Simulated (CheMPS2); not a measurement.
# SiH4O (Si(OH)H3): a chain of runs, part 2 of 4

CheMPS2 1.8.12.

## Step 3: The energy at DMRG/STO-3G (ground state) (run 3)

prepare.py reads:

```python
import numpy as np
from pyscf import ao2mo, gto, lo, mcscf, scf
from pyscf.tools import fcidump

geom = """
Si
O 1 1.625204
H 2 0.952862 1 122.3801
H 1 1.464377 2 110.31981 3 60.88288
H 1 1.463996 4 108.82718 2 121.1831
H 1 1.453377 5 112.92035 4 -126.19381
"""
mol = gto.M(
    atom=geom,
    basis="sto-3g",
    spin=0,
    verbose=3,
    max_memory=2000,
)
print("basis functions         : %d" % (mol.nao))
mf = scf.RHF(mol)
mf.conv_tol = 1e-10
mf.max_cycle = 200
mf.kernel()
if not mf.converged:
    mf = mf.newton().run(mf.mo_coeff, mf.mo_occ)
print(f"SCF energy              : {mf.e_tot:.10f}")
# localise doubly occupied and virtual orbitals apart
mo = mf.mo_coeff.copy()
for a, b in ((6, 13), (13, 18)):
    if b - a > 1:
        mo[:, a:b] = lo.Boys(mol, mo[:, a:b]).kernel()
mf.mo_coeff = mo
# write the integrals of the correlated orbitals
cas = mcscf.CASCI(mf, 12, 14)
h1, ecore = cas.get_h1eff()
fcidump.from_integrals("FCIDUMP", h1, cas.get_h2eff(), 12, 14, nuc=ecore, ms=0)
```

chemps2.input reads:

```
FCIDUMP = FCIDUMP
GROUP = 0
MULTIPLICITY = 1
NELECTRONS = 14
IRREP = 0
EXCITATION = 0
SWEEP_STATES = 10, 20, 20
SWEEP_ENERGY_CONV = 1e-04, 1e-04, 1e-06
SWEEP_MAX_SWEEPS = 3, 4, 6
SWEEP_NOISE_PREFAC = 0.05, 0.005, 0.0
SWEEP_DVDSON_RTOL = 3e-05, 3e-05, 3e-06
NOCC = 0
NACT = 12
NVIR = 0
MOLCAS_FIEDLER = TRUE
PRINT_CORR = TRUE
TMP_FOLDER = .
```

Started as:

```sh
$ python prepare.py && chemps2 --file=chemps2.input
```

Standard output:

```text
$ python prepare.py
basis functions         : 18
converged SCF energy = -361.761344861982
SCF energy              : -361.7613448620

$ chemps2 --file=chemps2.input

Running chemps2 version 1.8.12 () with the following options:

   FCIDUMP            = FCIDUMP
   GROUP              = c1
   MULTIPLICITY       = 1
   NELECTRONS         = 14
   IRREP              = A
   EXCITATION         = 0
   SWEEP_STATES       = [ 10 ; 20 ; 20 ]
   SWEEP_ENERGY_CONV  = [ 0.0001 ; 0.0001 ; 1e-06 ]
   SWEEP_MAX_SWEEPS   = [ 3 ; 4 ; 6 ]
   SWEEP_NOISE_PREFAC = [ 0.05 ; 0.005 ; 0 ]
   SWEEP_DVDSON_RTOL  = [ 3e-05 ; 3e-05 ; 3e-06 ]
   NOCC               = [ 0 ]
   NACT               = [ 12 ]
   NVIR               = [ 0 ]
   MOLCAS_2RDM        =
   MOLCAS_3RDM        =
   MOLCAS_F4RDM       =
   MOLCAS_FOCK        =
   MOLCAS_FIEDLER     = TRUE
   MOLCAS_MPS         = FALSE
   MOLCAS_STATE_AVG   = FALSE
   PRINT_CORR         = TRUE
   TMP_FOLDER         = .

CheMPS2::Hamiltonian : Reading FCIDUMP file FCIDUMP
CheMPS2::Hamiltonian : Finished reading FCIDUMP file FCIDUMP
   EdmistonRuedenberg::FiedlerGlobal : Cost function at start = 126.650164067636
   EdmistonRuedenberg::FiedlerGlobal : Cost function at end   = 26.4778217572751
   EdmistonRuedenberg::FiedlerGlobal : Reordering = [ 1, 3, 2, 10, 8, 9, 7, 4, 6, 5, 0, 11 ].

   CheMPS2: a spin-adapted implementation of DMRG for ab initio quantum chemistry

   Stats: nIt(DAVIDSON) = 17
Energy at sites (10, 11) is -357.279110000364
   Stats: nIt(DAVIDSON) = 14
Energy at sites (9, 10) is -357.928952266567
   Stats: nIt(DAVIDSON) = 10
Energy at sites (8, 9) is -358.769387292278
   Stats: nIt(DAVIDSON) = 15
Energy at sites (7, 8) is -359.220277512978
   Stats: nIt(DAVIDSON) = 23
Energy at sites (6, 7) is -359.842527872633
   Stats: nIt(DAVIDSON) = 12
Energy at sites (5, 6) is -360.147252447008
   Stats: nIt(DAVIDSON) = 9
Energy at sites (4, 5) is -360.750566351437
   Stats: nIt(DAVIDSON) = 19
Energy at sites (3, 4) is -361.662449787972
   Stats: nIt(DAVIDSON) = 7
Energy at sites (2, 3) is -361.681076823602
   Stats: nIt(DAVIDSON) = 4
Energy at sites (1, 2) is -361.680005230512
******************************************************************
***  Information on left sweep 0 of instruction 0:
***     Elapsed wall time        = 2.862144 seconds
***     Minimum energy           = -361.681076823602
***     Maximum discarded weight = 0
******************************************************************
   Stats: nIt(DAVIDSON) = 1
Energy at sites (0, 1) is -361.680005230512
   Stats: nIt(DAVIDSON) = 1
Energy at sites (1, 2) is -361.680005230512
   Stats: nIt(DAVIDSON) = 6
Energy at sites (2, 3) is -361.681076823615
   Stats: nIt(DAVIDSON) = 6
Energy at sites (3, 4) is -361.683184320817
   Stats: nIt(DAVIDSON) = 9
Energy at sites (4, 5) is -361.826479017969
   Stats: nIt(DAVIDSON) = 6
Energy at sites (5, 6) is -361.827731415323
   Stats: nIt(DAVIDSON) = 6
Energy at sites (6, 7) is -361.828426876702
   Stats: nIt(DAVIDSON) = 8
Energy at sites (7, 8) is -361.846910338612
   Stats: nIt(DAVIDSON) = 7
Energy at sites (8, 9) is -361.846806389113
   Stats: nIt(DAVIDSON) = 3
Energy at sites (9, 10) is -361.846791338243
******************************************************************
***  Information on right sweep 0 of instruction 0:
***     Elapsed wall time        = 0.445396 seconds
***     Minimum energy           = -361.846910338612
***     Maximum discarded weight = 0.000273551290136633
***     Energy difference with respect to previous leftright sweep = 361.846791338243
******************************************************************
[... 10 site updates ...]
******************************************************************
***  Information on left sweep 1 of instruction 0:
***     Elapsed wall time        = 0.250042 seconds
***     Minimum energy           = -361.85249837609
***     Maximum discarded weight = 0.000248268742650642
******************************************************************
[... 10 site updates ...]
******************************************************************
***  Information on right sweep 1 of instruction 0:
***     Elapsed wall time        = 0.229574 seconds
***     Minimum energy           = -361.852463769877
***     Maximum discarded weight = 0.000224851818014413
***     Energy difference with respect to previous leftright sweep = 0.00541414118526973
******************************************************************
[... 10 site updates ...]
******************************************************************
***  Information on left sweep 2 of instruction 0:
***     Elapsed wall time        = 0.220922 seconds
***     Minimum energy           = -361.852556589704
***     Maximum discarded weight = 0.000160088948214182
******************************************************************
[... 10 site updates ...]
******************************************************************
***  Information on right sweep 2 of instruction 0:
***     Elapsed wall time        = 0.217451 seconds
***     Minimum energy           = -361.852560733112
***     Maximum discarded weight = 0.000159943292914434
***     Energy difference with respect to previous leftright sweep = 8.04012883008909e-05
******************************************************************
***  Information on completed instruction 0:
***     The reduced virtual dimension DSU(2)               = 10
***     The total number of reduced MPS variables          = 516
***     Minimum energy encountered during all instructions = -361.852560733112
***     Minimum energy encountered during the last sweep   = -361.852560733112
***     Maximum discarded weight during the last sweep     = 0.000159943292914434
******************************************************************
[... 10 site updates ...]
******************************************************************
***  Information on left sweep 0 of instruction 1:
***     Elapsed wall time        = 0.337053 seconds
***     Minimum energy           = -361.858164383134
***     Maximum discarded weight = 7.26142879832925e-06
******************************************************************
[... 10 site updates ...]
******************************************************************
***  Information on right sweep 0 of instruction 1:
***     Elapsed wall time        = 0.429967 seconds
***     Minimum energy           = -361.859910400729
***     Maximum discarded weight = 5.67029352178655e-05
***     Energy difference with respect to previous leftright sweep = 0.0076239333053536
******************************************************************
[... 10 site updates ...]
******************************************************************
***  Information on left sweep 1 of instruction 1:
***     Elapsed wall time        = 0.383745 seconds
***     Minimum energy           = -361.860251928409
***     Maximum discarded weight = 6.02082916248671e-05
******************************************************************
[... 10 site updates ...]
******************************************************************
***  Information on right sweep 1 of instruction 1:
***     Elapsed wall time        = 0.351026 seconds
***     Minimum energy           = -361.860265819183
***     Maximum discarded weight = 6.55496074290242e-05
***     Energy difference with respect to previous leftright sweep = 0.00019680442801473
******************************************************************
[... 10 site updates ...]
******************************************************************
***  Information on left sweep 2 of instruction 1:
***     Elapsed wall time        = 0.351474 seconds
***     Minimum energy           = -361.860433296482
***     Maximum discarded weight = 6.85488185421501e-05
******************************************************************
[... 10 site updates ...]
******************************************************************
***  Information on right sweep 2 of instruction 1:
***     Elapsed wall time        = 0.352424 seconds
***     Minimum energy           = -361.860455765159
***     Maximum discarded weight = 6.81888858407613e-05
***     Energy difference with respect to previous leftright sweep = 0.000188240275520002
******************************************************************
[... 10 site updates ...]
******************************************************************
***  Information on left sweep 3 of instruction 1:
***     Elapsed wall time        = 0.345159 seconds
***     Minimum energy           = -361.860455964161
***     Maximum discarded weight = 6.8224773757835e-05
******************************************************************
[... 10 site updates ...]
******************************************************************
***  Information on right sweep 3 of instruction 1:
***     Elapsed wall time        = 0.343379 seconds
***     Minimum energy           = -361.860455957019
***     Maximum discarded weight = 6.82049064882953e-05
***     Energy difference with respect to previous leftright sweep = 1.65327946888283e-08
******************************************************************
***  Information on completed instruction 1:
***     The reduced virtual dimension DSU(2)               = 20
***     The total number of reduced MPS variables          = 1596
***     Minimum energy encountered during all instructions = -361.860455964161
***     Minimum energy encountered during the last sweep   = -361.860455957019
***     Maximum discarded weight during the last sweep     = 6.82049064882953e-05
******************************************************************
[... 10 site updates ...]
******************************************************************
***  Information on left sweep 0 of instruction 2:
***     Elapsed wall time        = 0.455104 seconds
***     Minimum energy           = -361.86045595745
***     Maximum discarded weight = 6.82248309008156e-05
******************************************************************
[... 10 site updates ...]
******************************************************************
***  Information on right sweep 0 of instruction 2:
***     Elapsed wall time        = 0.448496 seconds
***     Minimum energy           = -361.860455960927
***     Maximum discarded weight = 6.82220781881406e-05
***     Energy difference with respect to previous leftright sweep = 5.6901399148046e-09
******************************************************************
***  Information on completed instruction 2:
***     The reduced virtual dimension DSU(2)               = 20
***     The total number of reduced MPS variables          = 1596
***     Minimum energy encountered during all instructions = -361.860455964161
***     Minimum energy encountered during the last sweep   = -361.860455960927
***     Maximum discarded weight during the last sweep     = 6.82220781881406e-05
******************************************************************
********************************************
***  2-RDM and Correlations calculation  ***
********************************************
   N(N-1)                     = 182
   Double trace of DMRG 2-RDM = 182
   Econst + 0.5 * trace(2DM-A * Ham) = -361.860294836503
   NOON of irrep A = [ 1.99779561819668 , 1.9947257144682 , 1.98572753309175 , 1.97823088324713 , 1.97396566402212 , 1.97226679354417 , 1.97221105904768 , 0.0333181248907186 , 0.0255834801533537 , 0.0238480340031322 , 0.0233713735071998 , 0.0189557218278702 ].
   Single-orbital entropies (Hamiltonian index order is used!) = [ 0.085359492762813 , 0.0786041650063883 , 0.0788832158877091 , 0.0789419609239181 , 0.0904438975863904 , 0.036682900812447 , 0.0379866305973896 , 0.10354039450709 , 0.115214893373711 , 0.116702225160288 , 0.083255050729088 , 0.0904659205227901 ].
   Idistance(0) = 0.833313931016521
   Idistance(1) = 1.94306068217912
   Idistance(2) = 6.08586555076957
***************************************************
***  Timing information 2-RDM and Correlations  ***
***************************************************
***     Elapsed wall time        = 0.133546 seconds
***************************************************
--------------------------------------------------------
Spin correlation function = 4 * ( < S_i^z S_j^z > - < S_i^z > * < S_j^z > )
Hamiltonian index order is used!

   Columns 1 to 8

    0.005508   -0.000106   -0.000017   -0.000017   -0.001426   -0.001029   -0.000307    0.000621
   -0.000106    0.002472   -0.000709   -0.000710   -0.000425   -0.000090   -0.000016   -0.000148
   -0.000017   -0.000709    0.002606   -0.000789   -0.000398   -0.000107   -0.000180   -0.000112
[... 8 lines of this table left out ...]
   -0.003171   -0.000015   -0.000005   -0.000005    0.000607   -0.000263    0.000171   -0.001696

   Columns 9 to 12

   -0.000070    0.000189   -0.000176   -0.003171
   -0.000007   -0.000086   -0.000161   -0.000015
   -0.000147   -0.000085   -0.000058   -0.000005
[... 8 lines of this table left out ...]
   -0.000029   -0.000296   -0.000008    0.004708

--------------------------------------------------------
Spin-flip correlation function = < S_i^+ S_j^- > + < S_i^- S_j^+ >
Hamiltonian index order is used!

   Columns 1 to 8

    0.005508   -0.000106   -0.000017   -0.000017   -0.001426   -0.001029   -0.000307    0.000621
   -0.000106    0.002472   -0.000709   -0.000710   -0.000425   -0.000090   -0.000016   -0.000148
   -0.000017   -0.000709    0.002606   -0.000789   -0.000398   -0.000107   -0.000180   -0.000112
[... 8 lines of this table left out ...]
   -0.003171   -0.000015   -0.000005   -0.000005    0.000607   -0.000263    0.000171   -0.001696

   Columns 9 to 12

   -0.000070    0.000189   -0.000176   -0.003171
   -0.000007   -0.000086   -0.000161   -0.000015
   -0.000147   -0.000085   -0.000058   -0.000005
[... 8 lines of this table left out ...]
   -0.000029   -0.000296   -0.000008    0.004708

--------------------------------------------------------
Density correlation function = < n_i n_j > - < n_i > * < n_j >
Hamiltonian index order is used!

   Columns 1 to 8

    0.037737    0.000196    0.000124    0.000123    0.002840    0.001308    0.000677   -0.003377
    0.000196    0.045062    0.000676    0.000677    0.000473    0.000135    0.000077   -0.001194
    0.000124    0.000676    0.044659    0.000630    0.000382    0.000118    0.000203   -0.001820
[... 8 lines of this table left out ...]
   -0.038086   -0.000256   -0.000149   -0.000148   -0.003741   -0.005028   -0.002225    0.003204

   Columns 9 to 12

   -0.000278   -0.000834   -0.000430   -0.038086
   -0.001300   -0.001284   -0.043261   -0.000256
   -0.024360   -0.018604   -0.001858   -0.000149
[... 8 lines of this table left out ...]
    0.000202    0.000794    0.000208    0.045225

--------------------------------------------------------
Singlet diradical correlation function = < d_i,up d_j,down > + < d_i,down d_j,up > - < d_i,up > * < d_j,down > - < d_i,down > * < d_j,up >
Hamiltonian index order is used!

   Columns 1 to 8

   -0.000015    0.000152    0.000078    0.000078    0.002152    0.001189    0.000494    0.001212
    0.000152   -0.000003    0.000722    0.000723    0.000457    0.000118    0.000046    0.000390
    0.000078    0.000722   -0.000003    0.000807    0.000421    0.000124    0.000215    0.000337
[... 8 lines of this table left out ...]
    0.003480    0.000090    0.000078    0.000077    0.001022    0.000537    0.000236    0.002463

   Columns 9 to 12

    0.000176    0.000304    0.000255    0.003480
    0.000417    0.000427    0.000525    0.000090
    0.000524    0.000465    0.000291    0.000078
[... 8 lines of this table left out ...]
    0.000120    0.000543    0.000112   -0.000011

--------------------------------------------------------
Two-orbital mutual information = 0.5 * ( s1(i) + s1(j) - s2(i,j) ) * ( 1 - delta(i,j) )
Hamiltonian index order is used!

   Columns 1 to 8

    0           0.000414    0.000128    0.000129    0.006249    0.004987    0.001562    0.006078
    0.000414    0           0.002369    0.002379    0.001018    0.000319    0.000061    0.001188
    0.000128    0.002369    0           0.002753    0.001023    0.000301    0.000745    0.001440
[... 8 lines of this table left out ...]
    0.058866    0.000240    0.000143    0.000142    0.006195    0.006365    0.003122    0.007439

   Columns 9 to 12

    0.000169    0.000761    0.000453    0.058866
    0.001334    0.001465    0.059696    0.000240
    0.028008    0.019473    0.001747    0.000143
[... 8 lines of this table left out ...]
    0.000138    0.000819    0.000311    0

--------------------------------------------------------
```

Run time: 9.6 s. Hardware: 1 thread of Arm Neoverse V1, shared host; peak memory 0.12 GiB.

Runs 4 to 5 aren't shown in full; the table further down has their settings and results.

[end of part 2 of 4]
